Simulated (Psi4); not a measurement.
# BCl (SMILES [B]Cl) at M06-L/aug-cc-pVDZ (sweep point 8)

Aim: the vertical ionisation energy of BCl at M06-L/aug-cc-pVDZ (sweep point 8), from 2 runs. The job is set up through a Python script.

The results are computed with Psi4 1.11.

## 1. The system as given

BCl: 2 atoms, total charge 0, spin state singlet. SMILES: `[B]Cl`. The shape is that of a PBE0-D4/def2-TZVP optimisation.

Bond lengths: B1–Cl2 1.718 Å.

## 2. The energy at M06-L/aug-cc-pVDZ (sweep point 8)

File run.py:

```python
import psi4

psi4.set_memory('1600 MB')
psi4.set_num_threads(1)
psi4.set_output_file('bcl.out', False)

mol = psi4.geometry("""
0 1
B      0.000000     0.000000    -0.069660
Cl     0.000000     0.000000     1.648190
units angstrom
symmetry c1
""")

psi4.set_options({
    'basis': 'aug-cc-pVDZ',
    'puream': True,
    'scf_type': 'pk',
    'dft_radial_points': 99,
    'dft_spherical_points': 590,
})

e_tot, wfn = psi4.energy('M06-L', return_wfn=True)
print('E =', round(e_tot, 9))
for k, v in sorted(psi4.core.scalar_variables().items()):
    print(f'{k:45s} {v:18.10f}')
```

Started as:

```console
$ python run.py
```

bcl.out:

```text
[...]
  Running in c1 symmetry.
[...]
  Nuclear repulsion =   26.183929276100940
[...]
  Multiplicity = 1
[...]
  Nalpha       = 11
  Nbeta        = 11
[...]
    Number of basis functions: 50
[...]
   @RKS iter   1:  -484.93749889256583   -2.19845e-01   4.94146e-03 ADIIS/DIIS
[...]
   @RKS iter   7:  -484.98302498916945   -3.50319e-08   3.69671e-07 DIIS
[...]
    Orbital Energies [Eh]
    ---------------------
    Doubly Occupied:
       1A   -101.241550     2A     -9.465817     3A     -7.169228
       4A     -7.165062     5A     -7.165062     6A     -6.753650
       7A     -0.859049     8A     -0.484657     9A     -0.369792
      10A     -0.369792    11A     -0.239627
[...]
  @RKS Final Energy:  -484.98302498916945
   => Energetics <=
    Nuclear Repulsion Energy =             26.1839292761009403
    One-Electron Energy =                -719.4353655462036841
    Two-Electron Energy =                 240.4736020265918910
    DFT Exchange-Correlation Energy =     -32.2051907456585695
    Empirical Dispersion Energy =           0.0000000000000000
    VV10 Nonlocal Energy =                  0.0000000000000000
    Total Energy =                       -484.9830249891694507
[...]
 Multipole Moments:
 ------------------------------------------------------------------------------------
     Multipole            Electronic (a.u.)      Nuclear  (a.u.)        Total (a.u.)
 ------------------------------------------------------------------------------------
 L = 1.  Multiply by 2.5417464519 to convert [e a0] to [Debye]
 Dipole X            :         -0.0000000            0.0000000           -0.0000000
 Dipole Y            :         -0.0000000            0.0000000           -0.0000000
 Dipole Z            :         -0.2442013            0.8694190            0.6252178
 Magnitude           :                                                    0.6252178
[...]
```

On the terminal:

```text
E = -484.983024989
CURRENT ENERGY                                   -484.9830249892
CURRENT REFERENCE ENERGY                         -484.9830249892
DD SOLVATION ENERGY                                 0.0000000000
DFT FUNCTIONAL TOTAL ENERGY                      -484.9830249892
DFT TOTAL ENERGY                                 -484.9830249892
DFT VV10 ENERGY                                     0.0000000000
DFT XC ENERGY                                     -32.2051907457
GRID ELECTRONS ALPHA                               10.9999999502
GRID ELECTRONS BETA                                10.9999999502
GRID ELECTRONS TOTAL                               21.9999999003
NUCLEAR REPULSION ENERGY                           26.1839292761
ONE-ELECTRON ENERGY                              -719.4353655462
PCM POLARIZATION ENERGY                             0.0000000000
PE ENERGY                                           0.0000000000
SCF ITERATION ENERGY                             -484.9830249892
SCF ITERATIONS                                      7.0000000000
SCF TOTAL ENERGY                                 -484.9830249892
TWO-ELECTRON ENERGY                               240.4736020266
XC GRID RADIAL POINTS                              99.0000000000
XC GRID SPHERICAL POINTS                          590.0000000000
XC GRID TOTAL POINTS                           114916.0000000000
```

Run time: 5.7 s. Hardware: 1 thread of Intel Xeon Platinum 8488C (Sapphire Rapids), shared host; peak memory 0.71 GiB.

## 3. The doublet cation

File calc.py:

```python
import psi4

psi4.set_memory('1600 MB')
psi4.set_num_threads(1)
psi4.set_output_file('psi4.out', False)

mol = psi4.geometry("""
1 2
B      0.000000     0.000000    -0.069660
Cl     0.000000     0.000000     1.648190
symmetry c1
""")

options = {'basis': 'aug-cc-pVDZ', 'reference': 'uks', 'puream': True, 'scf_type': 'pk', 'dft_radial_points': 99, 'dft_spherical_points': 590, 'maxiter': 100}
psi4.set_options(options)

e_tot, wfn = psi4.energy("m06-l", return_wfn=True)
print(f'total energy {e_tot:.8f} hartree = {e_tot * 27.211386:.5f} eV')
```

Started as:

```console
$ python calc.py
```

psi4.out:

```text
[...]
  Running in c1 symmetry.
[...]
  Nuclear repulsion =   26.183929276100940
[...]
  Multiplicity = 2
[...]
  Nalpha       = 11
  Nbeta        = 10
[...]
    Number of basis functions: 50
[...]
   @UKS iter   1:  -484.60437398580814    1.13280e-01   2.84684e-03 ADIIS/DIIS
[...]
   @UKS iter  10:  -484.62016101398319   -4.34272e-09   2.20000e-07 DIIS
[...]
   @S^2 Observed:                7.590212078E-01
[...]
    Orbital Energies [Eh]
    ---------------------
    Alpha Occupied:
       1A   -101.544489     2A     -9.762024     3A     -7.469437
       4A     -7.460263     5A     -7.460263     6A     -7.144042
       7A     -1.138995     8A     -0.774679     9A     -0.638031
      10A     -0.638031    11A     -0.606518
    Alpha Virtual:
      12A     -0.413647    13A     -0.413647    14A     -0.206685
      15A     -0.154823    16A     -0.116042    17A     -0.114764
      18A     -0.114764    19A     -0.079045    20A     -0.047356
      21A     -0.047355    22A     -0.044011    23A     -0.044011
      24A      0.002223    25A      0.014926    26A      0.014926
[...]
  @UKS Final Energy:  -484.62016101398319
   => Energetics <=
    Nuclear Repulsion Energy =             26.1839292761009403
    One-Electron Energy =                -712.8381518204375880
    Two-Electron Energy =                 233.9555211607781473
    DFT Exchange-Correlation Energy =     -31.9214596304246925
    Empirical Dispersion Energy =           0.0000000000000000
    VV10 Nonlocal Energy =                  0.0000000000000000
    Total Energy =                       -484.6201610139831928
[...]
 Multipole Moments:
 ------------------------------------------------------------------------------------
     Multipole            Electronic (a.u.)      Nuclear  (a.u.)        Total (a.u.)
 ------------------------------------------------------------------------------------
 L = 1.  Multiply by 2.5417464519 to convert [e a0] to [Debye]
 Dipole X            :          0.0000000            0.0000000            0.0000000
 Dipole Y            :          0.0000000            0.0000000            0.0000000
 Dipole Z            :         -2.1971740            0.8694190           -1.3277550
 Magnitude           :                                                    1.3277550
[...]
```

On the terminal:

```text
total energy -484.62016101 hartree = -13187.18626 eV
```

It took 8.1 s on 1 thread of Intel Xeon Platinum 8488C (Sapphire Rapids), shared host; peak memory 0.71 GiB.

## 4. Results

At M06-L/aug-cc-pVDZ (sweep point 8):

```
                                          quantity          value
                         singlet BCl: total energy  -484.98302 Eh
                        singlet BCl: dipole moment         1.59 D
                          singlet BCl: HOMO energy       -6.52 eV
                          singlet BCl: LUMO energy       -2.59 eV
                        singlet BCl: HOMO–LUMO gap        3.93 eV
                      doublet cation: total energy  -484.62016 Eh
doublet cation: HOMO energy (highest over α and β)      -16.50 eV
 doublet cation: LUMO energy (lowest over α and β)      -15.04 eV
                              doublet cation: ⟨S²⟩          0.759
vertical ionisation energy (to the doublet cation)       9.874 eV
```

In words: The vertical ionisation energy comes to 9.87 eV (953 kJ/mol). −ε(HOMO) before ionisation, 6.52 eV, is 3.35 eV below this ionisation energy.
